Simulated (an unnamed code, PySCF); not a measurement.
Species: C5H7NSi, charge 0, multiplicity 1. 
Geometry from a B3LYP-D3(BJ)/def2-TZVP (unnamed code) optimisation:
```xyz
14

Si     2.3020     0.3029    -0.0042
C      0.4441     0.0743    -0.0028
C     -0.4380     1.1489    -0.1529
C     -1.8047     0.9216    -0.1443
C     -2.2582    -0.3834     0.0151
N     -1.4446    -1.4273     0.1603
C     -0.1324    -1.1908     0.1497
H      2.9499    -1.0162     0.1735
H      2.7488     0.9048    -1.2831
H      2.7133     1.2078     1.0955
H     -0.0617     2.1583    -0.2758
H     -2.5094     1.7346    -0.2584
H     -3.3217    -0.5980     0.0266
H      0.5000    -2.0648     0.2705
```
Unstable Hartree-Fock reference: [SiH3]c1cccnc1.

Property: enthalpy of formation at 298 K (from the atomisation energy, B3LYP-D3(BJ)/def2-TZVP harmonic zero-point and thermal terms from PySCF, and the atoms' enthalpies of formation in the G2/97 table, which holds older values for B and Si; no spin-orbit terms, and no core term in the frozen-core levels), in eV. Cores are frozen in the correlated levels unless marked. Open shells are spin-unrestricted. No spin-orbit coupling. No relativistic terms. The coupled-cluster limit lacks core correlation, which all-electron functionals hold. CBS marks a two-point X^-3 extrapolation of the correlation energy; Hartree-Fock from the larger set.

| level | program | enthalpy of formation at 298 K (eV) |
|---|---|---|
| HF/6-31G* | unnamed code | 19.35 |

### Question
Estimate the value at CCSD(T)/CBS(cc-pV(T+d)Z,cc-pV(Q+d)Z) as computed with the unnamed code.

### Answer
1.99 eV, so HF/6-31G* differs from it by 17.36 eV.
